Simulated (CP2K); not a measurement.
# A workflow on doublet CHP+

Aim: a single-point energy (doublet CHP+, RPA@PBE/6-31G*), then a single-point energy (singlet CHP, RPA@PBE/6-31G*), then a single-point energy (doublet CHP+, RPA@PBE/6-31G*), then a single-point energy (singlet CHP, RPA@PBE/6-31G*), then a single-point energy (doublet CHP+, RPA@PBE/6-31G*), then the energy (singlet CHP, RPA@PBE/6-31G*), then the energy (doublet CHP+, RPA@PBE/6-31G*) of CHP. The setting varied is the integral approximation. 

The results are computed with CP2K 2026.2.

1 further run of the same task is left out (it didn't finish).

## (1) Starting point

CHP+: 3 atoms, total charge +1, spin state doublet. As SMILES of the parent species, `C#P`. The coordinates come from a GFN2-xTB relaxation. That shape belongs to the parent species and isn't relaxed for this state.

Bond lengths: C1–P2 1.547 Å, C1–H3 1.056 Å. Angles: P2–C1–H3 179.7°.

## (2) A single-point energy at RPA@PBE/6-31G(d) (density fitting, spherical functions, minimax 1, quadrature points 10) (run 1)

calc.inp reads:

```
&GLOBAL
 PROJECT_NAME calc
 RUN_TYPE ENERGY
 PRINT_LEVEL MEDIUM
&END GLOBAL

&FORCE_EVAL
 METHOD QS
 &DFT
  BASIS_SET_FILE_NAME ./6_31gs.basis
  POTENTIAL_FILE_NAME POTENTIAL
  AUTO_BASIS RI_AUX SMALL
  SORT_BASIS EXP
  CHARGE 1
  MULTIPLICITY 2
  UKS T
  # Quickstep
  &QS
   METHOD GAPW
   EPS_DEFAULT 1.0E-10
  &END QS
  &MGRID
   CUTOFF 280
   REL_CUTOFF 50
   NGRIDS 4
  &END MGRID
  # cluster boundary conditions
  &POISSON
   PERIODIC NONE
   POISSON_SOLVER WAVELET
  &END POISSON
  # self-consistent field
  &SCF
   SCF_GUESS ATOMIC
   EPS_SCF 1.0E-06
   MAX_SCF 50
   &OT ON
    MINIMIZER DIIS
    PRECONDITIONER FULL_ALL
   &END OT
   &OUTER_SCF
    EPS_SCF 1.0E-06
    MAX_SCF 5
   &END OUTER_SCF
  &END SCF
  &XC
   &XC_FUNCTIONAL PBE
   &END XC_FUNCTIONAL
   &WF_CORRELATION
    &RI_RPA
     QUADRATURE_POINTS 10
     MINIMAX_QUADRATURE T
     &HF
      FRACTION 1
      &SCREENING
       EPS_SCHWARZ 1.0E-09
       SCREEN_ON_INITIAL_P F
      &END SCREENING
      &INTERACTION_POTENTIAL
       POTENTIAL_TYPE COULOMB
      &END INTERACTION_POTENTIAL
      &MEMORY
       MAX_MEMORY 1750
      &END MEMORY
     &END HF
    &END RI_RPA
    MEMORY 1500
    &INTEGRALS
     ERI_METHOD OS
    &END INTEGRALS
    &LOW_SCALING
    &END LOW_SCALING
   &END WF_CORRELATION
  &END XC
  # extra output
  &PRINT
   &MOMENTS
    PERIODIC F
    REFERENCE COM
    MAX_MOMENT 1
   &END MOMENTS
   &MO_CUBES
    NLUMO 1
    NHOMO -1
    WRITE_CUBE F
   &END MO_CUBES
   &HIRSHFELD OFF
   &END HIRSHFELD
  &END PRINT
 &END DFT
 &SUBSYS
  # vacuum box
  &CELL
   ABC [angstrom] 9.2 9.2 9.2
   PERIODIC NONE
  &END CELL
  &COORD
   UNIT bohr
   C     -0.2590815     0.1130812    -0.1255534
   P      2.1717111    -0.9688248     1.0850996
   H     -1.9126296     0.8557436    -0.9595462
  &END COORD
  &TOPOLOGY
   &CENTER_COORDINATES
   &END CENTER_COORDINATES
  &END TOPOLOGY
  &KIND C
   BASIS_SET 6-31Gs
   POTENTIAL ALL
  &END KIND
  &KIND P
   BASIS_SET 6-31Gs
   POTENTIAL ALL
  &END KIND
  &KIND H
   BASIS_SET 6-31Gs
   POTENTIAL ALL
  &END KIND
 &END SUBSYS
&END FORCE_EVAL
```

On the command line:

```bash
$ OMP_NUM_THREADS=2 cp2k.psmp -i calc.inp > calc.out 2>&1
```

What it wrote, cut to the lines that bear on the results:

```text
CP2K| version string:                                       CP2K version 2026.2
[...]
 GLOBAL| Method name                                                        CP2K
[...]
 GLOBAL| Run type                                                         ENERGY
[...]
 DFT| Spin unrestricted (spin-polarized) Kohn-Sham calculation               UKS
 DFT| Multiplicity                                                             2
[...]
 DFT| Charge                                                                   1
[...]
 FUNCTIONAL| PBE:
 QS| Method:                                                                GAPW
[...]
 QS| Density cutoff [a.u.]:                                                140.0
[...]
 QS| Relative density cutoff [a.u.]:                                        25.0
[...]
                             - Atoms:                                          3
[...]
                             - Spherical basis functions:                     34
[...]
 Number of electrons:                                                         11
[...]
     1 OT DIIS     0.15E+00    1.3     0.28330067      -367.2208501002 -3.67E+02
[...]
     9 OT DIIS     0.15E+00    0.8     0.00000060      -379.3688036402 -2.43E-10
  *** SCF run converged in     9 steps ***
[...]
  Overlap energy of the core charge distribution:               0.00000608634330
  Self energy of the core charge distribution:               -178.13096045960103
  Core Hamiltonian energy:                                   -200.90427254049226
  Hartree energy:                                              53.20899685666353
  Exchange-correlation energy:                                 -8.33297035777019
[...]
                     Mulliken Population Analysis
 #  Atom  Element  Kind  Atomic population (alpha,beta) Net charge  Spin moment
       1     C        1         3.328779     2.705169    -0.033947     0.623610
       2     P        2         7.346168     6.945637     0.708195     0.400532
       3     H        3         0.325053     0.349195     0.325753    -0.024142
 # Total charge and spin       11.000000    10.000000     1.000000     1.000000
[...]
  Dipole moment [Debye]
    X= -0.1155498E+01 Y=  0.5148858E+00 Z= -0.5809523E+00  Total=      1.3920446
[...]
 HOMO - LUMO gap [eV] :    0.401703
[...]
 ENERGY| Total FORCE_EVAL ( QS ) energy [hartree]           -379.128694650567297
[...]
```

Run time: 56 s. Hardware: 2 threads of Intel Xeon Platinum 8375C at 2.90GHz (Ice Lake), shared host; peak memory 0.76 GiB.

## (3) Singlet neutral CHP: the energy at RPA@PBE/6-31G(d) (density fitting, spherical functions, minimax 1, quadrature points 10) (run 2)

calc.inp reads:

```
&global
  project_name calc
  run_type ENERGY
  print_level MEDIUM
&end

&force_eval
  method QS
  &dft
    basis_set_file_name ./6_31gs.basis
    potential_file_name POTENTIAL
    auto_basis RI_AUX MEDIUM
    sort_basis EXP
    &qs
      method GAPW
      eps_default 1.0E-10
    &end
    &mgrid
      cutoff 280
      rel_cutoff 50
      ngrids 4
    &end
    &poisson
      periodic NONE
      poisson_solver WAVELET
    &end
    # SCF settings
    &scf
      scf_guess ATOMIC
      eps_scf 1.0E-06
      max_scf 150
      added_mos 3
      &diagonalization
        algorithm STANDARD
      &end
      &mixing
        method DIRECT_P_MIXING
        alpha 0.4
      &end
    &end
    # functional
    &xc
      &xc_functional PBE
      &end
      &wf_correlation
        &ri_rpa
          quadrature_points 10
          minimax_quadrature T
          &hf
            fraction 1
            &screening
              eps_schwarz 1.0E-09
            &end
            &memory
              max_memory 1750
            &end
          &end
        &end
        memory 1500
        &integrals
          eri_method OS
        &end
        &low_scaling
        &end
      &end
    &end
    # extra output
    &print
      &moments
        periodic F
        reference COM
        max_moment 1
      &end
      &mo ON
        energies T
        occupation_numbers T
        ndigits 6
        &each
          qs_scf 0
        &end
        add_last NUMERIC
      &end
      &hirshfeld OFF
      &end
    &end
  &end
  &subsys
    &cell
      abc 9.2 9.2 9.2
      periodic NONE
    &end
    &coord
      UNIT bohr
      C     -0.2590815     0.1130812    -0.1255534
      P      2.1717111    -0.9688248     1.0850996
      H     -1.9126296     0.8557436    -0.9595462
    &end
    &topology
      &center_coordinates
      &end
    &end
    &kind C
      basis_set 6-31Gs
      potential ALL
    &end
    &kind P
      basis_set 6-31Gs
      potential ALL
    &end
    &kind H
      basis_set 6-31Gs
      potential ALL
    &end
  &end
&end
```

On the command line:

```bash
$ OMP_NUM_THREADS=2 cp2k.psmp -i calc.inp > calc.out 2>&1
```

What it wrote:

```text
CP2K| version string:                                       CP2K version 2026.2
 CP2K| Input file name                                                  calc.inp

 GLOBAL| Basis set file name                                      ./6_31gs.basis
 GLOBAL| Potential file name                                           POTENTIAL
 GLOBAL| Coordinate file name                                      __STD_INPUT__
 GLOBAL| Method name                                                        CP2K
 GLOBAL| Project name                                                       calc
 GLOBAL| Run type                                                         ENERGY
 GLOBAL| FFT library                                                       FFTW3
 GLOBAL| Diagonalization library                                       ScaLAPACK
 GLOBAL| Global print level                                               MEDIUM
 GLOBAL| Total number of message passing processes                             1
 GLOBAL| Number of threads for this process                                    2
 GLOBAL| CPU model name            Intel(R) Xeon(R) Platinum 8375C CPU @ 2.90GHz

 CELL| Volume [angstrom^3]:                                           778.688000
 CELL| Vector a [angstrom]:       9.200     0.000     0.000   |a| =     9.200000
 CELL| Vector b [angstrom]:       0.000     9.200     0.000   |b| =     9.200000
 CELL| Vector c [angstrom]:       0.000     0.000     9.200   |c| =     9.200000
 CELL| Angle (b,c), alpha [degree]:                                    90.000000
 CELL| Angle (a,c), beta  [degree]:                                    90.000000
 CELL| Angle (a,b), gamma [degree]:                                    90.000000
 CELL| Numerically orthorhombic:                                             YES
 CELL| Periodicity                                                          NONE

 GENERATE|  Preliminary Number of Bonds generated:                             0
 GENERATE|  Achieved consistency in connectivity generation.

 DFT| Spin restricted Kohn-Sham (RKS) calculation                            RKS
 DFT| Multiplicity                                                             1
 DFT| Number of spin states                                                    1
 DFT| Charge                                                                   0
 DFT| Self-interaction correction (SIC)                                       NO
 DFT| Cutoffs: density                                              1.000000E-10
 DFT|          gradient                                             1.000000E-10
 DFT|          tau                                                  1.000000E-10
 DFT|          cutoff_smoothing_range                               0.000000E+00
 DFT| XC density smoothing                                                  NONE
 DFT| XC derivatives                                                          PW

 FUNCTIONAL| PBE:

 QS| Method:                                                                GAPW
 QS| Density plane wave grid type                        NON-SPHERICAL FULLSPACE
 QS| Number of grid levels:                                                    4
 QS| Density cutoff [a.u.]:                                                140.0
 QS| Multi grid cutoff [a.u.]: 1) grid level                               140.0
 QS|                           2) grid level                                46.7
 QS|                           3) grid level                                15.6
 QS|                           4) grid level                                 5.2
 QS| Grid level progression factor:                                          3.0
 QS| Relative density cutoff [a.u.]:                                        25.0
 QS| Interaction thresholds: eps_pgf_orb:                                1.0E-05
 QS|                         eps_filter_matrix:                          0.0E+00
 QS|                         eps_core_charge:                            1.0E-12
 QS|                         eps_rho_gspace:                             1.0E-10
 QS|                         eps_rho_rspace:                             1.0E-10
 QS|                         eps_gvg_rspace:                             1.0E-05
 QS|                         eps_ppl:                                    1.0E-02
 QS|                         eps_ppnl:                                   1.0E-07
 QS| GAPW|      One center basis from orbital basis primitives
 QS| GAPW|                   eps_fit:                                    1.0E-04
 QS| GAPW|                   eps_iso:                                    1.0E-12
 QS| GAPW|                   eps_svd:                                    1.0E-08
 QS| GAPW|                   eps_cpc:                                    1.0E-10
 QS| GAPW|   atom-r-grid: quadrature:                                     GC_LOG
 QS| GAPW|      atom-s-grid:  max l :                                          4
 QS| GAPW|      max_l_rho0 :                                                   2

 ATOMIC KIND INFORMATION

  1. Atomic kind: C                                     Number of atoms:       1

     Orbital Basis Set                                                    6-31Gs

       Number of orbital shell sets:                                           4
       Number of orbital shells:                                               6
       Number of primitive Cartesian functions:                               11
       Number of Cartesian basis functions:                                   15
       Number of spherical basis functions:                                   14
       Norm type:                                                              2

[... 129 lines left out ...]
  Maximum angular momentum of the orbital basis functions:                     2

 MODULE QUICKSTEP: ATOMIC COORDINATES IN ANGSTROM

   Atom Kind Element         X             Y             Z       Z(eff)     Mass
      1    1 C     6      4.394350      4.689760      4.500340   6.0000  12.0107
      2    2 P    15      5.680670      4.117240      5.140990  15.0000  30.9738
      3    3 H     1      3.519330      5.082760      4.059010   1.0000   1.0079

 SCF PARAMETERS         Density guess:                                    ATOMIC
                        --------------------------------------------------------
                        max_scf:                                             150
                        max_scf_history:                                       0
                        max_diis:                                              4
                        --------------------------------------------------------
                        eps_scf:                                        1.00E-06
                        eps_scf_history:                                0.00E+00
                        eps_diis:                                       1.00E-01
                        eps_eigval:                                     1.00E-05
                        --------------------------------------------------------
                        level_shift [a.u.]:                             0.000000
                        added MOs                                         3    0
                        --------------------------------------------------------
                        Mixing method:                           DIRECT_P_MIXING
                        --------------------------------------------------------
                        No outer SCF

 PW_GRID| Information for grid number                                          1
 PW_GRID| Cutoff [a.u.]                                                    140.0
 PW_GRID| spherical cutoff:                                                   NO
 PW_GRID|   Bounds   1            -48      47                Points:          96
 PW_GRID|   Bounds   2            -48      47                Points:          96
 PW_GRID|   Bounds   3            -48      47                Points:          96
 PW_GRID| Volume element (a.u.^3)  0.5939E-02     Volume (a.u.^3)      5254.8472
 PW_GRID| Grid span                                                    FULLSPACE
 [... coarser grids ...]

 POISSON| Solver                                                         WAVELET
 POISSON| Wavelet| Scaling function                                           40
 POISSON| Periodicity                                                       NONE

 RI-RPA| using GPW style

  HFX_INFO| Replica ID:                                                        1
  HFX_INFO| FRACTION:                                               1.0000000000
  HFX_INFO| Interaction Potential:                                       COULOMB
  HFX_INFO| EPS_SCHWARZ:                                                 1.0E-09
  HFX_INFO| EPS_SCHWARZ_FORCES                                           1.0E-07
  HFX_INFO| EPS_STORAGE_SCALING:                                         1.0E+00
  HFX_INFO| NBINS:                                                            64
  HFX_INFO| BLOCK_SIZE:                                                        1
  HFX_INFO| Number of periodic shells considered:                           NONE
  HFX_INFO| Number of periodic cells considered:                            NONE

 Extrapolation method: initial_guess

 Atomic guess: The first density matrix is obtained in terms of atomic orbitals
               and electronic configurations assigned to each atomic kind

 [... atomic calculations of the guess ...]

 Re-scaling the density matrix to get the right number of electrons
                  # Electrons              Trace(P)               Scaling factor
                           22                22.000                        1.000

 Number of electrons:                                                         22
 Number of occupied orbitals:                                                 11
 Number of molecular orbitals:                                                14

 Number of orbital functions:                                                 34
 Number of independent orbital functions:                                     34

 SCF WAVEFUNCTION OPTIMIZATION

  Step     Update method      Time    Convergence         Total energy    Change
  ------------------------------------------------------------------------------
     1 P_Mix/Diag. 0.40E+00    0.8     0.42884314      -379.9330620957 -3.80E+02
     2 P_Mix/Diag. 0.40E+00    0.5     0.30737988      -379.8535783071  7.95E-02
     3 P_Mix/Diag. 0.40E+00    0.6     0.26327326      -379.7988547148  5.47E-02
[... 6 lines of this table left out ...]
    10 P_Mix/Diag. 0.40E+00    0.5     0.30458674      -379.6968157917  2.76E-03
[... 130 lines of further cycles ...]
   141 P_Mix/Diag. 0.40E+00    0.6     0.30699066      -379.6893003307  6.71E-04
   142 P_Mix/Diag. 0.40E+00    0.5     0.30699066      -379.6899712681 -6.71E-04
   143 P_Mix/Diag. 0.40E+00    0.5     0.30699066      -379.6893003307  6.71E-04
[... 6 lines of this table left out ...]
   150 P_Mix/Diag. 0.40E+00    0.5     0.30699066      -379.6899712681 -6.71E-04

  Leaving inner SCF loop after reaching   150 steps.

  Electronic density on regular grids:        -14.8257666691        7.1742333309
  Core density on regular grids:               22.0000000000       -0.0000000000
  Hard and soft densities (Lebedev):          -27.8000781174      -20.6258444443
  Total Rho_soft + Rho1_hard - Rho1_soft      -22.0000003422
  Total charge density (r-space):              -0.0000003422
  Total Rho_soft + Rho0_soft (g-space):        -0.0000009664

  Overlap energy of the core charge distribution:               0.00000608634330
  Self energy of the core charge distribution:               -178.13096045960103
  Core Hamiltonian energy:                                   -200.43815196114321
  Hartree energy:                                              52.74694147246212
  Exchange-correlation energy:                                 -8.64238986346328

  GAPW| Exc from hard and soft atomic rho1:                   -20.14160740351483
  GAPW| local Eh = 1 center integrals:                        -25.08380913919830

  Total energy:                                              -379.68997126811519

 *******************************************************************************
 *   ___                                                                       *
 *  /   \                                                                      *
 * [ABORT]                                                                     *
 *  \___/     SCF run NOT converged. To continue the calculation regardless,   *
 *    |             please set the keyword IGNORE_CONVERGENCE_FAILURE.         *
 *  O/|                                                                        *
 * /| |                                                                        *
 * / \                                                            qs_scf.F:702 *
 *******************************************************************************

 ===== Routine Calling Stack =====

            3 scf_env_do_scf
            2 qs_energies
            1 CP2K
```

Wall time 82 s (2 threads of Intel Xeon Platinum 8375C at 2.90GHz (Ice Lake), shared host); peak memory 0.52 GiB.

The iterations ended before the threshold was met.

Run 3 isn't shown in full; the table further down has it.

(Part 1 of 2 ends here.)
